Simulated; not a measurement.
Consider the substitution at a C–C bond: `CCCCC(C)O` + NH₃ → `CC(O)CN` + `CCC`.

Computed with an electronic-structure code on PBE0-D4/def2-TZVP structures; ΔE is electronic, products minus reactants. CCSD(T)/CBS adds triple-zeta CCSD(T) − MP2 to the extrapolated MP2 energy (def2 sets, frozen cores). This one scheme is used for every species. DFT in def2-TZVPP. B3LYP here is the variant with VWN-RPA as its local correlation; programs differ in this. HSE06 is defined as in plane-wave codes. Each species was taken in one conformer, which may not be the lowest.

| level | ΔE (kcal/mol) | difference from CCSD(T)/CBS |
| --- | --- | --- |
| LDA (SPW92) | 2.7 | -2.8 |
| PBE-D4 | 3.7 | -1.8 |
| revPBE-D4 | 4.1 | -1.4 |
| BLYP-D4 | 3.7 | -1.8 |
| r2SCAN-D4 | 4.1 | -1.4 |
| B97M-V | 4.7 | -0.8 |
| PBE0-D4 | 4.0 | -1.5 |
| B3LYP-D4 | 3.8 | -1.7 |
| r2SCANh-D4 | 4.2 | -1.3 |
| r2SCAN0-D4 | 4.2 | -1.3 |
| HSE06-D4 | 3.9 | -1.6 |
| BHLYP-D4 | 3.9 | -1.6 |
| CAM-B3LYP-D4 | 3.6 | -1.9 |
| ωB97M-V | 4.5 | -1.0 |
| B2PLYP | 3.4 | -2.1 |
| PBE-QIDH | 4.2 | -1.3 |
| PBE | 2.5 | -3.0 |
| revPBE | 2.1 | -3.4 |
| BLYP | 1.6 | -3.9 |
| r2SCAN | 3.6 | -1.9 |
| PBE0 | 2.9 | -2.6 |
| B3LYP | 2.1 | -3.4 |
| r2SCANh | 3.7 | -1.8 |
| HSE06 | 2.9 | -2.6 |
| CAM-B3LYP | 2.4 | -3.1 |
| RPA@PBE/def2-TZVPP | 4.9 | -0.6 |
| HF/def2-SVP | 0.4 | -5.1 |
| MP2/def2-SVP | 3.5 | -2.0 |
| CCSD/def2-SVP | 2.6 | -2.9 |
| CCSD(T)/def2-SVP | 2.9 | -2.6 |
| HF/def2-TZVPP | 2.3 | -3.2 |
| MP2/def2-TZVPP | 5.7 | 0.2 |
| SCS-MP2/def2-TZVPP | 4.9 | -0.6 |
| CCSD/def2-TZVPP | 4.8 | -0.7 |
| CCSD(T)/def2-TZVPP | 5.1 | -0.4 |
| HF/def2-QZVPP | 2.4 | -3.1 |
| MP2/def2-QZVPP | 6.0 | 0.5 |
| SCS-MP2/def2-QZVPP | 5.2 | -0.3 |
| HF/CBS(def2) | 2.4 | -3.1 |
| CCSD/CBS(def2) | 5.2 | -0.3 |
| CCSD(T)/CBS | 5.5 | 0 |

Largest T1 diagnostic among the species: 0.010.

In def2-TZVPP, CCSD(T) changes the Hartree–Fock value by +2.8 kcal/mol (the triples alone add +0.3 kcal/mol) and MP2 changes it by +3.4 kcal/mol. From BLYP to BHLYP (50 % exact exchange), in def2-TZVPP and without D4, ΔE moves by +0.9 kcal/mol. At CCSD(T), def2-SVP lies −2.6 kcal/mol from the extrapolated value and def2-TZVPP −0.4 kcal/mol.

CCSD(T)/CBS has its own doubt, a few kJ/mol and more with outer-core shells, so smaller differences from it don't rank the levels.

Wall-clock times of runs on species here (4 to 21 atoms): revPBE-D4/def2-TZVPP single point (4 runs), 0.56 to 3.8 s each on 2 to 4 threads, plus one NVIDIA H100 GPU for one of the runs; CCSD(T)/def2-SVP single point (4 runs), 0.51 to 3.2 s each on 2 to 4 threads, plus one NVIDIA H100 GPU for one of the runs; B97M-V/def2-TZVPP single point (4 runs), 1.2 to 9 s each on 2 to 4 threads, plus one NVIDIA H100 GPU for one of the runs; PBE0-D4/def2-TZVP vibrational analysis (3 runs), 7.5 s to 1.7 min each on 2 to 4 threads. They ran on AMD EPYC 7R13 or AMD EPYC 9R45 (where recorded). Some hosts and some GPUs were shared with other jobs. The program was a development build.
